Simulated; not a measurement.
**C2HF3 (trifluoroethylene): from total energies to a heat of formation**

The species is C2HF3 (6 atoms), meant as a singlet with charge 0. SMILES: `FC=C(F)F`. The coordinates come from a PBE0-D4/def2-TZVP relaxation.

Total energies at HF/3-21G; the atoms run unrestricted:

```tsv
species	state	energy (Eh)
C2HF3	singlet	-372.543411
F	doublet	-98.845009
C	triplet	-37.481070
H	doublet	-0.496199
```

Harmonic wavenumbers at PBE0-D4/def2-TZVP, in cm⁻¹: 234, 315, 493, 597, 635, 790, 960, 1202, 1295, 1391, 1858, 3264.

Measured heats of formation of the gaseous atoms at 298.15 K, in kJ/mol: F 79.4, C 716.9, H 218.0. Spin-orbit lowering of the atoms at 298 K (mean of the ground term's levels less their thermal mean, from spectra), in kJ/mol: F 1.29, C 0.02. Take 1 Eh = 2625.50 kJ/mol, 1 cm⁻¹ = 0.0119627 kJ/mol, RT = 2.479 kJ/mol.

Question: What heat of formation follows?

Answer: 
1. Electronic atomisation energy: 3 × (-98.845009) + 2 × (-37.481070) + (-0.496199) − (-372.543411) = 0.550045 Eh = 1444.1 kJ/mol.
2. Zero-point energy: half the sum of the wavenumbers, 6517 cm⁻¹ = 78.0 kJ/mol.
3. Thermal vibrational enthalpy, Σ hcν̃/(exp(hcν̃/kT) − 1): 4.2 kJ/mol. Translation, rotation and pV of a non-linear molecule: 4 RT = 9.9 kJ/mol.
4. The 6 free atoms carry 5/2 RT each: 37.2 kJ/mol.
5. Spin-orbit coupling lowers the free atoms by 3 × 1.29 + 2 × 0.02 = 3.9 kJ/mol.
6. Atomisation enthalpy at 298 K: 1444.1 − 3.9 − 78.0 − 4.2 − 9.9 + 37.2 = 1385.3 kJ/mol.
7. Sum of the atoms' heats of formation: 1890.0 kJ/mol. Heat of formation: 1890.0 − 1385.3 = +504.7 kJ/mol.

The tabulated value is -487.8 kJ/mol (Active Thermochemical Tables; in doubt: newer work gives another value), so this level is off by +992.5 kJ/mol, or 41.7 % of the atomisation enthalpy that the table implies (2377.7 kJ/mol). Hartree–Fock leaves out correlation, which is larger in the molecule than in the atoms, so it underbinds and puts the heat of formation too high. A basis without polarisation functions underbinds badly. Anharmonicity and any spin-orbit splitting of the molecule are left out.

Run times: 5 timed runs behind this took 0.02 to 42 s of wall time each (median 0.04 s), on 1 to 2 threads of Arm Neoverse N1 or Arm Neoverse V1 (where recorded). For example: PBE0-D4/def2-TZVP vibrational analysis, 42 s on 2 threads. Some hosts were shared with other jobs. The program was a development build.
